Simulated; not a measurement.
A run for the program: U-PBE/def2-TZVPP on CH2O (SMILES C=O), 2S+1 = 3, a spin state set in the input, which need not be the lowest, at the other state's geometry.

Input:
```yaml
crystal:
  periodic: [false, false, false]
  atoms:
    - {symbol: C, position_ang: [-0.51670530, 0.09829819, 0.00047900]}
    - {symbol: O, position_ang: [0.66102864, -0.12575431, -0.00061280]}
    - {symbol: H, position_ang: [-1.26944100, -0.71409007, 0.00072611]}
    - {symbol: H, position_ang: [-0.91855633, 1.13033542, 0.00130223]}
basis:
  gaussian:
    orbitals: def2-TZVPP
hamiltonian:
  xc: {name: PBE}
magnetization: {spin_polarized: true, initial_magnetization: 2}
```

It printed:

```
WARN dft: RAYON_NUM_THREADS=2 ignored (pool sized by the plan → 2); use --threads N
Functional definition: PBE
integrals: 0.01 GiB planned
449 factors; their error is unknown
mean field: 0.21 GiB planned
mean field evaluation 1: about -3106.2556 eV, gradient 3.0e1 eV
mean field evaluation 2: about -3103.0500 eV, gradient 3.9e1 eV
mean field evaluation 4: about -3110.1019 eV, gradient 5.4e0 eV
mean field evaluation 8: about -3110.2031 eV, gradient 2.4e-2 eV
mean field -3110.20310680 eV, -114.2978560035 hartree, gradient 1.7e-5 eV, S^2 2.003539; 0 other end points of the search recorded, 0 dependent functions left out
reference -3110.20313214 eV, -114.2978569348 hartree; 9, 7 occupied and 81, 83 virtual orbitals, 449 factors
Total energy: -3110.20313214 eV, -114.2978569348 hartree
```

Self-consistency was reached.

Cost: about 0.7 core-seconds (a rough figure).
